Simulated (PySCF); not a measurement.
EPR parameters of C3H5ClNO

C₃H₅ClNO (doublet state).
Atom-mapped SMILES: `[NH:1][C:2](=[O:3])[CH2:4][CH2:5][Cl:6]` (hydrogens: H7 on N1; H8, H9 on C4; H10, H11 on C5)

Structure used (GFN2-xTB), in Å, numbered top down from 1:
```
atom  x, y, z in Å
N1     2.053    0.351    0.733
C2     1.015   -0.217    0.227
O3     1.137   -1.226   -0.502
C4    -0.362    0.343    0.541
C5    -1.277    0.132   -0.652
Cl6   -1.205   -1.582   -1.158
H7     2.941   -0.082    0.501
H8    -0.275    1.401    0.785
H9    -0.743   -0.191    1.414
H10   -2.317    0.347   -0.408
H11   -0.960    0.728   -1.508
```

The hyperfine couplings belong to this conformer and change with its torsions.

Method used: UKS B3LYP, pcH-1 on C Cl H N O, non-relativistic, mean-field spin-orbit, GIAO in PySCF 2.14.0. Isolated species at its GFN2-xTB geometry (one conformer only). A GFN2-xTB geometry isn't a minimum of the functional, and hyperfine couplings can be far from their values at a DFT geometry. The SCF solution wasn't tested for stability.

* g1, g2, g3: 2.00168, 2.01121, 2.01570
* g_iso: 2.00953
* Form of g: rhombic: the two nearest values differ by 32 % of g3 − g1
* ⟨S²⟩: 0.7549 (exact 0.7500)
* α and β electrons: 28, 27
* Basis functions: 210

Hyperfine couplings atom by atom, in mT; T1 to T3 are the principal values of the dipolar part (MHz turned into mT with g_iso):

```csv
atom,isotope,a_iso,of which spin–orbit,T1,T2,T3,Mulliken spin population
N1,14N,0.09,0.00,-0.57,-0.56,1.13,0.29
C2,13C,-1.34,0.00,-0.40,-0.01,0.41,-0.05
O3,17O,-1.40,-0.04,-7.10,3.44,3.66,0.61
C4,13C,-0.18,0.00,-0.13,-0.08,0.21,0.03
C5,13C,-0.02,0.00,-0.03,-0.01,0.04,-0.01
Cl6,35Cl,1.09,0.02,-1.00,-0.98,1.97,0.13
H7,1H,0.42,0.00,-0.71,-0.22,0.93,0.00
H8,1H,0.05,0.00,-0.13,0.02,0.11,0.00
H9,1H,-0.08,0.00,-0.08,-0.06,0.14,0.00
H10,1H,0.38,0.00,-0.07,-0.03,0.10,0.00
H11,1H,0.03,0.00,-0.09,-0.03,0.12,0.00
```

The largest Mulliken spin populations are on O3 (+0.61), N1 (+0.29) and Cl6 (+0.13).

N1, the radical centre as drawn in `[NH]C(=O)CCCl`, holds a spin population of +0.29 out of 1.

Axes: g1 points within 13° of the N1–H7 bond.

Under fast tumbling the dipolar parts average out, and these isotropic splittings remain: 1 × 35Cl (Cl6, I = 3/2, 4 lines) with 1.09 mT, 1 × 1H (H7, I = 1/2, 2 lines) with 0.42 mT, 2 × 1H (H10/H11, I = 1/2, 3 lines) with 0.20 mT and 1 × 14N (N1, I = 1, 3 lines) with 0.09 mT.

Nuclei that the bonding pattern makes equivalent are averaged, as if the motion that swaps them (rotation, inversion, ring flip) were fast. The 1H value of +5.8 MHz is a mean of couplings from 0.8 to 10.8 MHz in this one geometry, not an average over conformers.

Main isotope only: 35Cl (natural samples also hold 24 % 37Cl, magnetic too, which adds its own pattern).

The 13C coupling of C2 (-37.8 MHz) shows only in satellite lines or after enrichment, since that isotope makes up about 1.07 % of natural carbon.

The 17O coupling of O3 (-39.4 MHz) shows only in satellite lines or after enrichment, since that isotope makes up about 0.038 % of natural oxygen.

Timing: the PySCF run behind this (11 atoms in its input) took 43 s of wall time on one thread of Arm Neoverse V2, with a peak memory of 0.74 GiB. The host was shared with other jobs.
